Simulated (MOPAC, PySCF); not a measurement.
C₃H₆O, SMILES `C(C)C=O` (C–C–C–O torsion 124°), neutral singlet in the gas phase. 

Z-matrix (Å, degrees):
```
C
H 1 1.0903
H 1 1.0964 2 108.07
C 1 1.5045 2 108.79 3 -116.07
O 4 1.2030 1 125.20 2 0.50
H 4 1.1134 5 120.26 1 179.37
C 1 1.5324 2 111.85 3 120.37
H 7 1.0901 1 110.68 2 -61.95
H 7 1.0911 8 108.06 1 -121.65
H 7 1.0921 8 107.81 9 -116.45
```
Charge 0, spin multiplicity 1.

All levels are single points at this geometry (B3LYP-D3(BJ)/def2-TZVP); Pople sets use spherical d functions. Orbital energies aren't observables, and empty levels follow the basis.

B3LYP-D3(BJ)/def2-TZVP in PySCF gives HOMO (eV) = -7.17.

Estimate the HOMO (eV) from each of these levels: M06-2X/def2-TZVP in PySCF; PBE-D3(BJ)/def2-TZVP in PySCF; B3LYP/3-21G in PySCF; M06-2X/6-31G* in PySCF; PM3 in MOPAC.


```csv
level,HOMO (eV)
M06-2X/def2-TZVP in PySCF,-8.99
PBE-D3(BJ)/def2-TZVP in PySCF,-5.79
B3LYP/3-21G in PySCF,-6.59
M06-2X/6-31G* in PySCF,-8.72
PM3 in MOPAC,-10.59
```
